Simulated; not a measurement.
Geometry (Å), basis cc-pV(Q+d)Z:
```xyz
2

P      0.00000     0.00000    -0.99122
P      0.00000     0.00000     0.99122
```

Output of a run of the program:

```
WARN dft: RAYON_NUM_THREADS=1 ignored (pool sized by the plan → 1); use --threads N
Functional definition: PBE
integrals: 0.11 GiB planned
815 factors; integrals over basis functions are off by at most 8.2e-4 eV
mean field: 0.40 GiB planned
mean field evaluation 1: about -18569.9428 eV, gradient 5.6e0 eV
mean field evaluation 2: about -18569.9412 eV, gradient 5.6e0 eV
mean field evaluation 4: about -18569.9904 eV, gradient 2.3e0 eV
mean field evaluation 8: about -18570.0311 eV, gradient 3.7e-2 eV
mean field evaluation 16: about -18570.0311 eV, gradient 1.0e-5 eV
mean field evaluation 32: about -18569.9418 eV, gradient 5.6e0 eV
mean field -18570.03107076 eV, -682.4360546311 hartree, gradient 7.0e-7 eV, S^2 0.753675; 2 other end points of the search recorded, 0 dependent functions left out
10 core orbitals not correlated
reference -18544.08669943 eV, -681.4826165705 hartree; 6, 5 occupied and 112, 113 virtual orbitals, 815 factors
Total energy: -18558.51539712 eV, -682.0128614307 hartree
```

### Question
Write an input that produces this run.

### Answer
This is not unique; one that fits is 
```yaml
crystal:
  periodic: [false, false, false]
  atoms:
    - {symbol: P, position_ang: [-0.00000000, -0.00000000, -0.99121818]}
    - {symbol: P, position_ang: [0.00000000, 0.00000000, 0.99121818]}
basis:
  gaussian:
    orbitals: cc-pV_Q+d_Z.json
hamiltonian:
  xc: pbe
total_charge: -1
magnetization: {spin_polarized: true, initial_magnetization: 1}
correlation: {method: rpa, electrons: outside_noble_gas}
``` A basis named .json is the Basis Set Exchange file of that set.

Keys are those of the program.
